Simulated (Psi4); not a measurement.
# C2H3Si (SMILES [C]#C[SiH3]) at UPBE0-D3(BJ)/pcseg-1 (density fitting)

Aim: a short trajectory of C2H3Si. Input form: an ASE script.

Program for the calculation: Psi4 1.11.

### Step 1. Starting point

C2H3Si has 6 atoms, charge 0, and is taken as a doublet. SMILES: `[C]#C[SiH3]`. Geometry: relaxed at PBE0-D4/def2-TZVP. The run starts from this shape.

Bond lengths: C1–C2 1.212 Å, C2–Si3 1.827 Å, Si3–H4 1.482 Å, Si3–H5 1.482 Å, Si3–H6 1.482 Å. Angles: C1–C2–Si3 179.9°, C2–Si3–H4 108.8°, C2–Si3–H5 108.8°, C2–Si3–H6 108.8°, H4–Si3–H5 110.1°, H4–Si3–H6 110.1°, H5–Si3–H6 110.1°.

### Step 2. A short trajectory at UPBE0-D3(BJ)/pcseg-1 (density fitting)

Contents of c2h3si_ase.py:

```python
import numpy as np
from ase.calculators.psi4 import Psi4
from ase import Atoms
from ase import units
from ase.md.velocitydistribution import MaxwellBoltzmannDistribution, Stationary
from ase.md.verlet import VelocityVerlet

atoms = Atoms(['C', 'C', 'Si', 'H', 'H', 'H'], positions=[
    [1.099800, -1.943700, 1.067500],
    [0.563900, -0.994100, 0.538900],
    [-0.246300, 0.437400, -0.257000],
    [-1.451000, -0.035700, -0.979200],
    [0.706200, 1.059100, -1.207200],
    [-0.630600, 1.412800, 0.790800],
])
calc = Psi4(atoms=atoms, method='pbe0-d3bj2b', basis='pcseg-1', memory='1600MB', num_threads=1, charge=0, multiplicity=2, label='psi4-calc', reference='uks')
atoms.calc = calc

MaxwellBoltzmannDistribution(atoms, temperature_K=100.0, rng=np.random.default_rng(118))
Stationary(atoms)
dyn = VelocityVerlet(atoms, 0.25 * units.fs)
def show():
    ep, ek = atoms.get_potential_energy(), atoms.get_kinetic_energy()
    print(f'step {dyn.nsteps:3d}  Epot {ep:14.6f}  Ekin {ek:9.6f}  Etot {ep + ek:14.6f} eV  T {atoms.get_temperature():7.1f} K')
dyn.attach(show)
dyn.run(25)
```

Run with:

```sh
$ python c2h3si_ase.py
```

psi4-calc.dat:

```text
[...]
  Running in c1 symmetry.
[...]
  Nuclear repulsion =   76.210407826403568
[...]
  Multiplicity = 2
[...]
  Nalpha       = 15
  Nbeta        = 14
[...]
    Number of basis functions: 61
[...]
   @DF-UKS iter   1:  -366.87332575278828   -4.71419e-01   9.47619e-03 ADIIS/DIIS
[...]
   @DF-UKS iter  17:  -367.06793105497957   -4.37694e-12   8.30808e-09 DIIS
[...]
   @S^2 Observed:                7.889129369E-01
[...]
    Orbital Energies [Eh]
    ---------------------
    Alpha Occupied:
       1A    -66.258762     2A    -10.298778     3A    -10.240001
       4A     -5.354699     5A     -3.693572     6A     -3.691604
       7A     -3.691454     8A     -0.799740     9A     -0.603645
      10A     -0.462094    11A     -0.399434    12A     -0.385701
      13A     -0.381597    14A     -0.322537    15A     -0.321026
    Alpha Virtual:
      16A     -0.016302    17A     -0.014060    18A      0.024955
      19A      0.075640    20A      0.084019    21A      0.086438
      22A      0.175965    23A      0.177517    24A      0.186789
      25A      0.260916    26A      0.290736    27A      0.434810
[...]
  @DF-UKS Final Energy:  -367.06793105497957
   => Energetics <=
    Nuclear Repulsion Energy =             76.2104078264035678
    One-Electron Energy =                -655.7700654236546143
    Two-Electron Energy =                 237.0855871690158096
    DFT Exchange-Correlation Energy =     -24.5903799317280729
    Empirical Dispersion Energy =          -0.0034806950161826
    VV10 Nonlocal Energy =                  0.0000000000000000
    Total Energy =                       -367.0679310549795673
[...]
 Multipole Moments:
 ------------------------------------------------------------------------------------
     Multipole            Electronic (a.u.)      Nuclear  (a.u.)        Total (a.u.)
 ------------------------------------------------------------------------------------
 L = 1.  Multiply by 2.5417464519 to convert [e a0] to [Debye]
 Dipole X            :          1.8032387           -1.9093537           -0.1061150
 Dipole Y            :         -3.0192175            3.2703224            0.2511049
 Dipole Z            :          1.7588568           -1.8698584           -0.1110016
 Magnitude           :                                                    0.2943389
[...]
  -Total Gradient:
     Atom            X                  Y                   Z
    ------   -----------------  -----------------  -----------------
       1        0.004521228038    -0.007052881087     0.004063571157
       2       -0.011408896494     0.013846585091    -0.008753591410
       3        0.008232092898    -0.006403422565     0.007226033840
       4       -0.003098247658    -0.004890857215    -0.002617311510
       5        0.004308681874     0.001809312722    -0.006668522905
       6       -0.002557469692     0.002700886934     0.006747772739
[...]
```

The script printed:

```text
step   0  Epot   -9988.454521  Ekin  0.055776  Etot   -9988.398745 eV  T    71.9 K
step   1  Epot   -9988.455469  Ekin  0.056722  Etot   -9988.398746 eV  T    73.1 K
step   2  Epot   -9988.455873  Ekin  0.057124  Etot   -9988.398749 eV  T    73.7 K
step   3  Epot   -9988.455709  Ekin  0.056959  Etot   -9988.398750 eV  T    73.4 K
step   4  Epot   -9988.454980  Ekin  0.056230  Etot   -9988.398749 eV  T    72.5 K
step   5  Epot   -9988.453709  Ekin  0.054961  Etot   -9988.398748 eV  T    70.9 K
step   6  Epot   -9988.451942  Ekin  0.053197  Etot   -9988.398745 eV  T    68.6 K
step   7  Epot   -9988.449742  Ekin  0.051001  Etot   -9988.398741 eV  T    65.8 K
step   8  Epot   -9988.447189  Ekin  0.048452  Etot   -9988.398737 eV  T    62.5 K
step   9  Epot   -9988.444373  Ekin  0.045641  Etot   -9988.398732 eV  T    58.8 K
step  10  Epot   -9988.441392  Ekin  0.042666  Etot   -9988.398726 eV  T    55.0 K
step  11  Epot   -9988.438351  Ekin  0.039630  Etot   -9988.398721 eV  T    51.1 K
step  12  Epot   -9988.435350  Ekin  0.036634  Etot   -9988.398716 eV  T    47.2 K
step  13  Epot   -9988.432488  Ekin  0.033777  Etot   -9988.398711 eV  T    43.6 K
step  14  Epot   -9988.429856  Ekin  0.031150  Etot   -9988.398707 eV  T    40.2 K
step  15  Epot   -9988.427533  Ekin  0.028830  Etot   -9988.398703 eV  T    37.2 K
step  16  Epot   -9988.425585  Ekin  0.026885  Etot   -9988.398700 eV  T    34.7 K
step  17  Epot   -9988.424063  Ekin  0.025364  Etot   -9988.398698 eV  T    32.7 K
step  18  Epot   -9988.422997  Ekin  0.024300  Etot   -9988.398697 eV  T    31.3 K
step  19  Epot   -9988.422403  Ekin  0.023706  Etot   -9988.398697 eV  T    30.6 K
step  20  Epot   -9988.422275  Ekin  0.023576  Etot   -9988.398698 eV  T    30.4 K
step  21  Epot   -9988.422587  Ekin  0.023887  Etot   -9988.398700 eV  T    30.8 K
step  22  Epot   -9988.423299  Ekin  0.024596  Etot   -9988.398703 eV  T    31.7 K
step  23  Epot   -9988.424350  Ekin  0.025643  Etot   -9988.398707 eV  T    33.1 K
step  24  Epot   -9988.425668  Ekin  0.026958  Etot   -9988.398711 eV  T    34.8 K
step  25  Epot   -9988.427169  Ekin  0.028454  Etot   -9988.398715 eV  T    36.7 K
```

Run time: 2.3 min. Hardware: 1 thread of AMD EPYC 9R45 (Zen 5), shared host; peak memory 0.87 GiB.

Steps, from the record of the run:

```tsv
step	potential energy change (eV)	largest force (eV/Å)
0	0.0000	0.5955
2	-0.0014	0.4764
4	-0.0005	0.3426
6	0.0026	0.3690
8	0.0073	0.4696
10	0.0131	0.5570
12	0.0192	0.6285
14	0.0247	0.7445
16	0.0289	0.8667
18	0.0315	0.9602
20	0.0322	1.0218
22	0.0312	1.0495
24	0.0289	1.0427
25	0.0274	1.0265
```

### Step 3. Summary of results

At UPBE0-D3(BJ)/pcseg-1 (density fitting):

```
                          quantity          value
potential energy of the last frame  -367.06793 Eh
```
